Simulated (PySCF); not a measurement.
Donors bound to In(CH3)3. Isolated molecules, 0 K electronic values unless said otherwise. One relaxed conformer stands for each flexible species; it need not be the lowest. Strings in code marks are SMILES.

These are PBE-D3(BJ)/def2-TZVP // B3LYP-D3(BJ)/def2-SVP run with PySCF 2.14.0 values and carry that method's errors. All candidates: neutral, multiplicity 1. 

```json
{
  "dipole_moment": "2.94 D",
  "HOMO–LUMO gap": "8.05 eV",
  "HOMO": "-8.99 eV"
}
```

### Question
Name which member has these values.
A) `C#N`
B) `c1ccncc1`
C) `CSC`
D) [In(CH3)3(CH3CN)]

### Answer
A, `C#N`. The others give `CSC`: 1.53 D, 4.98 eV, -5.03 eV; `c1ccncc1`: 2.16 D, 4.04 eV, -5.84 eV; [In(CH3)3(CH3CN)]: 6.57 D, 3.85 eV, -5.12 eV
